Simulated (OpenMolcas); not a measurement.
# C6H14 (3-methylpentane), step by step

Wanted: the energy (singlet C6H14, HF/STO-3G), then the energy (singlet C6H14, CASSCF(8,8)/STO-3G), then a single-point energy (singlet C6H14, CASPT2(8,8)/STO-3G), then the energy (triplet C6H14, CASPT2(8,8)/STO-3G) of C6H14. 

Program for the calculation: OpenMolcas 26.06.

**1. The structure to begin with**

C6H14 has 20 atoms, charge 0, and is taken as a singlet. SMILES: `CCC(C)CC`. The coordinates come from a GFN2-xTB relaxation. This is one conformer, not always the lowest.

Some bond lengths: C1–C2 1.525 Å, C2–C3 1.537 Å, C3–C4 1.528 Å, C3–C5 1.533 Å, C5–C6 1.525 Å, C1–H7 1.086 Å, C1–H8 1.088 Å, C1–H9 1.086 Å, C2–H10 1.093 Å, C2–H11 1.093 Å, C3–H12 1.097 Å, C4–H13 1.087 Å, C4–H14 1.088 Å, C4–H15 1.087 Å, C5–H16 1.091 Å, C5–H17 1.093 Å. Some angles: C1–C2–C3 114.9°, C2–C3–C4 111.4°, C2–C3–C5 111.5°, C4–C3–C5 111.6°, C3–C5–C6 113.1°, C1–C2–H10 108.8°, C1–C2–H11 108.7°, C3–C2–H10 108.5°, C3–C2–H11 108.4°, C2–C1–H7 111.0°.

**2. A single-point energy at HF/STO-3G (RICD fitting) (run 1)**

Contents of step1.inp:

```
&GATEWAY
Coord
20
angstrom
C        1.134630       1.078420      -1.653510
C        1.468690       0.567070      -0.256690
C        0.375780      -0.294290       0.395080
C        0.120800      -1.570300      -0.405200
C       -0.915150       0.504410       0.609380
C       -1.884870      -0.174520       1.570070
H        0.246930       1.704680      -1.637680
H        1.961670       1.673430      -2.035070
H        0.967580       0.253970      -2.340840
H        1.669090       1.423180       0.392910
H        2.387320      -0.023020      -0.309220
H        0.754630      -0.586310       1.382750
H       -0.490860      -2.265100       0.164350
H        1.061270      -2.064180      -0.640640
H       -0.395580      -1.347320      -1.335360
H       -1.414050       0.656450      -0.349240
H       -0.656330       1.487510       1.010680
H       -2.238030      -1.119900       1.166940
H       -1.404010      -0.366440       2.527010
H       -2.749520       0.462260       1.744300
Basis
STO-3G
Group
NoSym
RICD
&SEWARD
&SCF
PrOrbitals
1 1
```

Started as:

```
$ export MOLCAS_MEM=1860
$ pymolcas step1.inp > step1.log
```

Log:

```text
--- Start Module: gateway ---
[...]
--- Stop Module: gateway /rc=_RC_ALL_IS_WELL_ ---
--- Start Module: seward ---
[...]
      Basis functions           44
--- Stop Module: seward /rc=_RC_ALL_IS_WELL_ ---
--- Start Module: scf ---
[...]
       Convergence after  10 Iterations
[...]
::    Total SCF energy                               -232.5953649919
[...]
      Total spin, S                                     0.0000000000
[...]
      Total electronic charge=   50.000000
      Total            charge=   -0.000000
[...]
      Dipole Moment (debye):
      Origin of the operator (angstrom)=    0.0383    0.0141    0.0331
                   X=  1.7193E-02               Y=  9.6316E-03               Z=  2.7247E-02           Total=  3.3627E-02
      Quadrupole Moment (debye*angstrom):
[...]
--- Stop Module: scf /rc=_RC_ALL_IS_WELL_ ---
[...]
```

Wall time 2.3 s (1 thread of Arm Neoverse V2, shared host); peak memory 0.082 GiB.

**3. A single-point energy at CASSCF(8,8)/STO-3G (RICD fitting) (run 2)**

Contents of step2.inp:

```
>>> EXPORT MOLCAS_PRINT=2
&GATEWAY
Coord
20
angstrom
C        1.134630       1.078420      -1.653510
C        1.468690       0.567070      -0.256690
C        0.375780      -0.294290       0.395080
C        0.120800      -1.570300      -0.405200
C       -0.915150       0.504410       0.609380
C       -1.884870      -0.174520       1.570070
H        0.246930       1.704680      -1.637680
H        1.961670       1.673430      -2.035070
H        0.967580       0.253970      -2.340840
H        1.669090       1.423180       0.392910
H        2.387320      -0.023020      -0.309220
H        0.754630      -0.586310       1.382750
H       -0.490860      -2.265100       0.164350
H        1.061270      -2.064180      -0.640640
H       -0.395580      -1.347320      -1.335360
H       -1.414050       0.656450      -0.349240
H       -0.656330       1.487510       1.010680
H       -2.238030      -1.119900       1.166940
H       -1.404010      -0.366440       2.527010
H       -2.749520       0.462260       1.744300
Basis
STO-3G
Group
NoSym
RICD
&SEWARD
&RASSCF
FileOrb
$CurrDir/step1.ScfOrb
Spin
1
Nactel
8 0 0
Inactive
21
Ras2
8
OrbListing
Nothing
OrbAppear
Compact
```

Started as:

```
$ export MOLCAS_MEM=1860
$ pymolcas step2.inp > step2.log
```

Log:

```text
--- Start Module: gateway ---
[...]
--- Stop Module: gateway /rc=_RC_ALL_IS_WELL_ ---
--- Start Module: seward ---
[...]
      Basis functions           44
--- Stop Module: seward /rc=_RC_ALL_IS_WELL_ ---
--- Start Module: rasscf ---
[...]
      Number of active orbitals                  8
[...]
      Spin quantum number                      0.0
[...]
      Active orbitals                            8
[...]
      Number of CSFs                          1764
[...]
      Number of root(s) required                 1
[...]
      Convergence after 20 iterations
[...]
      printout of CI-coefficients larger than  0.05 for root  1
      energy=    -232.665169
      conf/sym  11111111     Coeff  Weight
             1  22220000  -0.97990 0.96020
            35  22ud0u0d   0.06035 0.00364
      Natural orbitals and occupation numbers for root  1
      sym 1:   1.980578   1.984289   1.977952   1.976384   0.019877   0.021277   0.020314   0.019330
      ************************************************************************************************************************
      *                                                    Final results                                                     *
[...]
::    RASSCF root number  1 Total energy:   -232.66516922
[...]
      Total electronic charge=   50.000000
      Total            charge=   -0.000000
[...]
      Dipole Moment (debye):
      Origin of the operator (angstrom)=    0.0383    0.0141    0.0331
                   X=  1.6310E-02               Y=  3.8450E-03               Z=  2.4940E-02           Total=  3.0047E-02
      Quadrupole Moment (debye*angstrom):
[...]
--- Stop Module: rasscf /rc=_RC_ALL_IS_WELL_ ---
[...]
```

It took 2.5 s on 1 thread of Arm Neoverse V2, shared host; peak memory 0.082 GiB.

**4. The energy at CASPT2(8,8)/STO-3G (RICD fitting, ipea shift 0.25 Eh, pt2 variant SS) (run 3)**

Contents of step3.input:

```
&GATEWAY
 Coord
 20
 angstrom
 C        1.134630       1.078420      -1.653510
 C        1.468690       0.567070      -0.256690
 C        0.375780      -0.294290       0.395080
 C        0.120800      -1.570300      -0.405200
 C       -0.915150       0.504410       0.609380
 C       -1.884870      -0.174520       1.570070
 H        0.246930       1.704680      -1.637680
 H        1.961670       1.673430      -2.035070
 H        0.967580       0.253970      -2.340840
 H        1.669090       1.423180       0.392910
 H        2.387320      -0.023020      -0.309220
 H        0.754630      -0.586310       1.382750
 H       -0.490860      -2.265100       0.164350
 H        1.061270      -2.064180      -0.640640
 H       -0.395580      -1.347320      -1.335360
 H       -1.414050       0.656450      -0.349240
 H       -0.656330       1.487510       1.010680
 H       -2.238030      -1.119900       1.166940
 H       -1.404010      -0.366440       2.527010
 H       -2.749520       0.462260       1.744300
 Basis
 STO-3G
 Group
 NoSym
 RICD

&SEWARD

&RASSCF
 FileOrb
 $CurrDir/step2.RasOrb
 Spin
 1
 Nactel
 8 0 0
 Inactive
 21
 Ras2
 8
 OrbListing
 Nothing
 OrbAppear
 Compact

&CASPT2
 Imaginary
 0.2
```

Started as:

```
$ export MOLCAS_MEM=1860
$ pymolcas step3.input > step3.log
```

Log:

```text
--- Start Module: gateway ---
[...]
--- Stop Module: gateway /rc=_RC_ALL_IS_WELL_ ---
[...]
      Basis functions           44
[...]
--- Start Module: rasscf ---
[...]
      Number of active orbitals                  8
[...]
      Spin quantum number                      0.0
[...]
      Active orbitals                            8
[...]
      Number of CSFs                          1764
[...]
      Number of root(s) required                 1
[...]
      Convergence after  5 iterations
[...]
      printout of CI-coefficients larger than  0.05 for root  1
      energy=    -232.665169
      conf/sym  11111111     Coeff  Weight
             1  22220000  -0.97990 0.96020
            35  22ud0u0d   0.06034 0.00364
      Natural orbitals and occupation numbers for root  1
      sym 1:   1.980577   1.984288   1.977952   1.976384   0.019877   0.021278   0.020315   0.019329
      ************************************************************************************************************************
      *                                                    Final results                                                     *
[...]
::    RASSCF root number  1 Total energy:   -232.66516922
[...]
      Total electronic charge=   50.000000
      Total            charge=   -0.000000
[...]
      Dipole Moment (debye):
      Origin of the operator (angstrom)=    0.0383    0.0141    0.0331
                   X=  1.6298E-02               Y=  3.8301E-03               Z=  2.4940E-02           Total=  3.0038E-02
      Quadrupole Moment (debye*angstrom):
[...]
--- Stop Module: rasscf /rc=_RC_ALL_IS_WELL_ ---
--- Start Module: caspt2 ---
[...]
      E2 (Variational):          -0.2537482158
      Total energy:            -232.9189174387
[...]
      Reference weight:           0.91277
[...]
::    CASPT2 Root  1     Total energy:   -232.91891744
[...]
--- Stop Module: caspt2 /rc=_RC_ALL_IS_WELL_ ---
[...]
```

Run time: 3.3 s. Hardware: 1 thread of Arm Neoverse V2, shared host; peak memory 0.082 GiB.

**5. The triplet: the energy at CASPT2(8,8)/STO-3G (RICD fitting, ipea shift 0.25 Eh, pt2 variant SS) (run 4)**

Contents of step4.input:

```
* C6H14 CASPT2

&GATEWAY
 Coord
 20
 angstrom
 C        1.134630       1.078420      -1.653510
 C        1.468690       0.567070      -0.256690
 C        0.375780      -0.294290       0.395080
 C        0.120800      -1.570300      -0.405200
 C       -0.915150       0.504410       0.609380
 C       -1.884870      -0.174520       1.570070
 H        0.246930       1.704680      -1.637680
 H        1.961670       1.673430      -2.035070
 H        0.967580       0.253970      -2.340840
 H        1.669090       1.423180       0.392910
 H        2.387320      -0.023020      -0.309220
 H        0.754630      -0.586310       1.382750
 H       -0.490860      -2.265100       0.164350
 H        1.061270      -2.064180      -0.640640
 H       -0.395580      -1.347320      -1.335360
 H       -1.414050       0.656450      -0.349240
 H       -0.656330       1.487510       1.010680
 H       -2.238030      -1.119900       1.166940
 H       -1.404010      -0.366440       2.527010
 H       -2.749520       0.462260       1.744300
 Basis = STO-3G
 Group = NoSym
 RICD

&SEWARD

&RASSCF
 FileOrb = $CurrDir/step2.RasOrb
 Spin = 3
 Nactel = 8 0 0
 Inactive = 21
 Ras2 = 8
 OrbListing = Nothing
 OrbAppear = Compact

&CASPT2
 Imaginary = 0.2
```

Started as:

```
$ export MOLCAS_MEM=1860
$ pymolcas step4.input > step4.log
```

Log:

```text
--- Start Module: gateway ---
[...]
      Basis functions           44
[...]
--- Start Module: rasscf ---
[...]
      Number of active orbitals                  8
[...]
      Spin quantum number                      1.0
[...]
      Active orbitals                            8
[...]
      Number of CSFs                          2352
[...]
      Number of root(s) required                 1
[...]
      Convergence after 17 iterations
[...]
      printout of CI-coefficients larger than  0.05 for root  1
      energy=    -232.079764
      conf/sym  11111111     Coeff  Weight
             2  222u0u00  -0.86148 0.74214
             8  22u2000u   0.41390 0.17132
             9  2u22u000  -0.13782 0.01899
            15  u22200u0   0.18483 0.03416
           267  220u0u02   0.07399 0.00547
           317  202u2u00  -0.06977 0.00487
[...]
      Natural orbitals and occupation numbers for root  1
      sym 1:   1.944106   1.961499   1.803859   1.227097   0.039804   0.772964   0.055607   0.195065
      ************************************************************************************************************************
      *                                                    Final results                                                     *
[...]
::    RASSCF root number  1 Total energy:   -232.07976357
[...]
      Total electronic charge=   50.000000
      Total            charge=   -0.000000
[...]
      Dipole Moment (debye):
      Origin of the operator (angstrom)=    0.0383    0.0141    0.0331
                   X= -5.3874E-03               Y=  1.7499E-02               Z=  1.8382E-01           Total=  1.8473E-01
      Quadrupole Moment (debye*angstrom):
[...]
      E2 (Variational):          -0.2663636336
      Total energy:            -232.3461271978
[...]
      Reference weight:           0.89915
[...]
::    CASPT2 Root  1     Total energy:   -232.34612720
[...]
```

It took 4.2 s on 1 thread of Arm Neoverse V2, shared host; peak memory 0.082 GiB.

**6. Overview of the runs**

```csv
run,level,active rule,inactive,partner,energy (Eh),dipole moment (D) of the reference,wall time
1,HF/STO-3G (RICD fitting),–,–,base,-232.595365,0.03,2.3 s
2,"CASSCF(8,8)/STO-3G (RICD fitting)",frontier window,21,base,-232.665169,0.03,2.5 s
3,"CASPT2(8,8)/STO-3G (RICD fitting, ipea shift 0.25 Eh, pt2 variant SS)",frontier window,21,base,-232.918917,0.03,3.3 s
4,"CASPT2(8,8)/STO-3G (RICD fitting, ipea shift 0.25 Eh, pt2 variant SS)",frontier window,21,triplet,-232.346127,0.18,4.2 s
```

**7. Outcome**

```
                                        quantity          value
                           triplet: total energy  -232.34613 Eh
         triplet: dipole moment (CASSCF density)         0.18 D
vertical energy of the triplet above the singlet      15.586 eV
```

At this shape the triplet lies 15.59 eV (359 kcal/mol) above the singlet. In a minimal basis such a difference can be off by several eV, whatever the method. Below the HF energy at the same shape and in the same basis (STO-3G): CASSCF(8,8) -69.8 mEh; CASPT2(8,8) -323.6 mEh. Active-space methods hold only the correlation inside their space unless a perturbation or CI step follows. In runs 1, 2, 3, 4 the basis is minimal, so the values are rough. All runs together took 12 s, the longest 4.2 s.
